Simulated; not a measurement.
**Strength of the C–C bond: C4H8O → C3H5O + CH3**

Species: C4H8O `C=COCC`, singlet; C3H5O `[CH2]OC=C`, doublet; CH3 (methyl radical) `[CH3]`, doublet. 

Shapes, held fixed at every level: PBE0-D4/def2-TZVP. Flexible molecules stand in one conformer, not always the lowest. Programs: an electronic-structure code. The zero-point and thermal change to 298 K, harmonic and unscaled (PBE0-D4/def2-TZVP), is -27.4 kJ/mol.

Question: Estimate ΔH(298 K) of this reaction.

Answer: The highest level, CCSD(T)/CBS estimate, gives ΔH(298 K) = +378.6 kJ/mol; the levels span +342.9 to +393.8. The column of differences is taken from that level and isn't an error. No measured value is set beside it here. Open shells run unrestricted unless RO is named. The CBS estimate extrapolates MP2 from def2-TZVPP and def2-QZVPP and adds CCSD(T) − MP2 in the triple-zeta set, cores frozen. Core time is wall time times threads, on shared x86 and Arm servers, and rough.

```csv
level,kind,ΔH(298 K) (kJ/mol),less CCSD(T)/CBS estimate,core time (sum over the molecules)
B3LYP-D4/def2-TZVPP,global hybrid,+352.0,-26.6,25 s
PBE0-D4/def2-TZVPP,global hybrid,+365.8,-12.8,18 s
r2SCAN0-D4/def2-TZVPP,global hybrid,+342.9,-35.7,28 s
B2PLYP/def2-TZVPP,double hybrid,+357.8,-20.8,34 s
MP2/def2-TZVPP,perturbation theory,+393.8,+15.2,–
CCSD(T)/def2-SVP,coupled cluster or CI,+372.9,-5.7,40 s
CCSD(T)/def2-TZVPP,coupled cluster or CI,+370.8,-7.8,14 min
CCSD(T)/CBS estimate,coupled cluster or CI,+378.6,0.0,18 min
```

Cost: 21 of the runs behind this (inputs of 4 to 13 atoms) took 0.35 s to 3.4 min of wall time each (median 3.7 s), on 2 to 4 threads of Arm Neoverse V1 (where recorded). For example: PBE0-D4/def2-TZVPP single point (3 runs), 0.35 to 2.7 s each; CCSD(T)/def2-TZVPP single point (3 runs), 1.1 s to 3.4 min each. Each time covers all that its run computed. Some hosts were shared, so the times are rough. The program was a development build.
